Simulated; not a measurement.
Input and output for `C1C[C@H]2C[C@@H]12`.

```yaml
crystal:
  periodic: [false, false, false]
  atoms:
    - {symbol: C, position_ang: [-0.795727, 0.701419, -0.647529]}
    - {symbol: C, position_ang: [-0.913301, -0.799562, -0.266536]}
    - {symbol: C, position_ang: [0.189023, -0.607704, 0.766058]}
    - {symbol: C, position_ang: [1.419806, -0.085024, 0.103192]}
    - {symbol: C, position_ang: [0.304243, 0.863194, 0.392699]}
    - {symbol: H, position_ang: [-0.512961, 0.933588, -1.678220]}
    - {symbol: H, position_ang: [-1.702736, 1.254745, -0.402253]}
    - {symbol: H, position_ang: [-1.881776, -1.030905, 0.177911]}
    - {symbol: H, position_ang: [-0.706035, -1.531254, -1.052572]}
    - {symbol: H, position_ang: [0.224016, -1.064703, 1.746925]}
    - {symbol: H, position_ang: [2.288718, 0.009544, 0.743905]}
    - {symbol: H, position_ang: [1.644585, -0.363282, -0.923674]}
    - {symbol: H, position_ang: [0.442147, 1.719952, 1.040096]}
basis:
  gaussian: {orbitals: cc-pVTZ, point_charges: [{charge: 1.00, position_ang: [5.650, 0.175, -0.427]}]}
hamiltonian: {xc: {name: PBE0}, dispersion: d3bjatm, pseudopotentials: {relativity: none}}
scf: {lower_state_search: full}
output: {forces: true}
```

```sh
$ dft run in.yaml --threads 4 --pin off --events-out ev --progress --plain --max-ram 10444MiB
```

Output, abridged:

```
Functional definition: PBE0
1345 factors; their error is unknown
mean field evaluation 1: about -5299.8193 eV, gradient 6.3e1 eV
mean field evaluation 2: about -5292.1782 eV, gradient 8.5e1 eV
mean field evaluation 4: about -5309.3169 eV, gradient 3.0e0 eV
mean field evaluation 8: about -5309.3350 eV, gradient 3.8e-2 eV
mean field evaluation 16: about -5309.3156 eV, gradient 3.4e-4 eV
mean field -5309.31558208 eV, -195.1137488581 hartree, gradient 1.1e-5 eV, S^2 0.000000; 0 other end points of the search recorded, 0 dependent functions left out
reference -5309.31561107 eV, -195.1137499234 hartree; 19, 19 occupied and 243, 243 virtual orbitals, 1345 factors
Total energy: -5309.53561008 eV, -195.1218347378 hartree
Atom 0 at    -0.795727     0.701419    -0.647529 Å, force    -0.019401     0.015138    -0.066877 eV/Å
Atom 1 at    -0.913301    -0.799562    -0.266536 Å, force    -0.010865    -0.042044    -0.068616 eV/Å
Atom 2 at     0.189023    -0.607704     0.766058 Å, force    -0.048593     0.016362     0.098739 eV/Å
Atom 3 at     1.419806    -0.085024     0.103192 Å, force     0.101465    -0.011357    -0.163423 eV/Å
Atom 4 at     0.304243     0.863194     0.392699 Å, force    -0.073381     0.056949     0.076605 eV/Å
Atom 5 at    -0.512961     0.933588    -1.678220 Å, force    -0.026102    -0.001375     0.038316 eV/Å
Atom 6 at    -1.702736     1.254745    -0.402253 Å, force     0.074193    -0.019986    -0.001532 eV/Å
Atom 7 at    -1.881776    -1.030905     0.177911 Å, force     0.079832     0.007523    -0.005078 eV/Å
Atom 8 at    -0.706035    -1.531254    -1.052572 Å, force    -0.021562     0.026386     0.041194 eV/Å
Atom 9 at     0.224016    -1.064703     1.746925 Å, force     0.019722     0.023714    -0.032305 eV/Å
Atom 10 at     2.288718     0.009544     0.743905 Å, force     0.031123    -0.001935     0.155600 eV/Å
Atom 11 at     1.644585    -0.363282    -0.923674 Å, force    -0.026935    -0.035112    -0.070221 eV/Å
Atom 12 at     0.442147     1.719952     1.040096 Å, force     0.000320    -0.031798    -0.003564 eV/Å
Dipole moment:    -0.317414     0.008607     0.059987 e Å
```

Run time 4.5 s (4 threads of an Arm Neoverse V1 on a shared host); peak host memory 0.74 GiB.
